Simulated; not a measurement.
# SiH3Cl + CH3 radical: a complex and its separated parts

The complex below is one end of an elementary step. How strongly is it bound against its free parts?

Computed with an electronic-structure code, Gaussian basis. Level: PBE0-D4/def2-TZVP structures, single points in def2-TZVPP, no counterpoise correction.

Levels: SPW92, PBE-D4, BLYP-D4, r2SCAN-D4, B97M-V, PBE0-D4, B3LYP-D4, r2SCAN0-D4, BHLYP-D4, CAM-B3LYP-D4, wB97X-V, wB97M-V, B2PLYP, PBE-QIDH, RPA on PBE, Hartree-Fock, MP2, CCSD, CCSD(T).

Cores are frozen in the correlated methods. Orbitals are unrestricted. B3LYP uses VWN-RPA correlation. B2PLYP carries no dispersion term here.

94 further runs of the same task are left out: 94 set aside as unsound or not needed.

## Step 1: The starting structure

The complex: 9 atoms, charge 0, spin multiplicity 2.

Atoms are counted from 1 here; the program's logs count them from 0.

Bond lengths: H1–Si2 1.480 Å, Si2–Cl3 2.056 Å, Si2–H5 1.481 Å, Si2–H6 1.481 Å, C4–H7 1.080 Å, C4–H8 1.080 Å, C4–H9 1.080 Å. Angles: H1–Si2–Cl3 108.4°, H1–Si2–H5 110.7°, H1–Si2–H6 110.7°, Cl3–Si2–H5 108.3°, Cl3–Si2–H6 108.3°, H5–Si2–H6 110.4°, H7–C4–H8 119.8°, H7–C4–H9 120.1°, H8–C4–H9 120.1°.

Coordinates:

```
atom     x (Å)     y (Å)     z (Å)
  H1   1.02742   0.60136  -0.17780
 Si2   1.00395   0.14669  -1.58606
 Cl3  -0.66157  -1.02744  -1.86287
  C4  -1.12019  -0.08806   2.00519
  H5   0.91577   1.30227  -2.50795
  H6   2.20213  -0.66750  -1.89353
  H7  -0.46357  -0.61714   2.68048
  H8  -1.45956   0.90666   2.25494
  H9  -1.44438  -0.55684   1.08749
```

Its parts: SiH3Cl holds atoms 1, 2, 3, 5, 6; CH3 radical holds atoms 4, 7, 8, 9. Each part counts its atoms afresh in its own runs.

## Step 2: Relaxing SiH3Cl alone

Input file relax-a/in.yaml:

```yaml
crystal:
  periodic: [false, false, false]
  atoms:
    - {symbol: H, position_ang: [1.027421, 0.601359, -0.177795]}
    - {symbol: Si, position_ang: [1.003949, 0.146685, -1.586056]}
    - {symbol: Cl, position_ang: [-0.661572, -1.027437, -1.862868]}
    - {symbol: H, position_ang: [0.915768, 1.302267, -2.507950]}
    - {symbol: H, position_ang: [2.202132, -0.667503, -1.893533]}
basis:
  gaussian: {orbitals: def2-TZVP}
hamiltonian: {xc: pbe0, dispersion: d4}
relax: {f_tol: 0.005, max_steps: 200}
```

Launch:

```bash
dft run in.yaml --threads 4 --pin off --events-out ev --progress --plain --max-ram 9574MiB
```

The runs that follow: Relaxing CH3 radical alone; SPW92/def2-TZVPP; PBE-D4/def2-TZVPP; BLYP-D4/def2-TZVPP; r2SCAN-D4/def2-TZVPP; B97M-V/def2-TZVPP; PBE0-D4/def2-TZVPP; B3LYP-D4/def2-TZVPP; r2SCAN0-D4/def2-TZVPP; BHLYP-D4/def2-TZVPP; CAM-B3LYP-D4/def2-TZVPP; wB97X-V/def2-TZVPP; wB97M-V/def2-TZVPP; B2PLYP/def2-TZVPP; PBE-QIDH/def2-TZVPP; RPA on PBE/def2-TZVPP; CCSD(T)/def2-TZVPP; Vibrations of SiH3Cl; Vibrations of CH3 radical.

What does the calculation give? Wanted: complex less parts, CCSD(T)/def2-TZVPP; with zero-point energy; largest T1 diagnostic.

The runs gave:

```
                              quantity         value
complex less parts, CCSD(T)/def2-TZVPP  -2.87 kJ/mol
                with zero-point energy  -1.15 kJ/mol
                 largest T1 diagnostic         0.009
```

**Reading.** At CCSD(T) the complex lies 2.87 kJ/mol below its parts. Among the functionals r2SCAN-D4 lands nearest to CCSD(T) (-0.60 kJ/mol) and SPW92 farthest (-5.38 kJ/mol). Mean unsigned error by rung: LDA 5.38, GGA 2.18, meta-GGA 1.09, hybrid 1.49, range-separated hybrid 1.25, double hybrid 1.45 kJ/mol. PBE-D4 gives a relative energy 2.86 kJ/mol too low, an error of 100 % of the reference. The complex's frequency run has imaginary modes: the structure is no minimum, so both the energy and the zero-point correction are in doubt. No counterpoise was applied, and triple zeta lacks some correlation, so the CCSD(T) reference has a basis error of its own, and close matches with it are partly luck.

Cost: 160 of the runs behind this (inputs of 4 to 9 atoms) took 0.15 s to 3.1 min of wall time each (median 2.7 s), on 4 threads of Arm Neoverse N1. For example: PBE-D4/def2-TZVPP (7 runs, 4 to 9 atoms), 0.35 to 3.1 s each; B3LYP-D4/def2-TZVPP (7 runs, 4 to 9 atoms), 0.4 to 4.6 s each; r2SCAN-D4/def2-TZVPP (7 runs, 4 to 9 atoms), 0.9 to 7 s each; r2SCAN0-D4/def2-TZVPP (7 runs, 4 to 9 atoms), 0.9 to 8.5 s each; wB97M-V/def2-TZVPP (7 runs, 4 to 9 atoms), 1.2 to 13 s each; PBE0-D4/def2-TZVP (2 runs, 9 atoms), 2.7 to 3.1 min each. The times give a sense of scale, and aren't a controlled comparison. The hosts were shared with other jobs. The program was a development build.
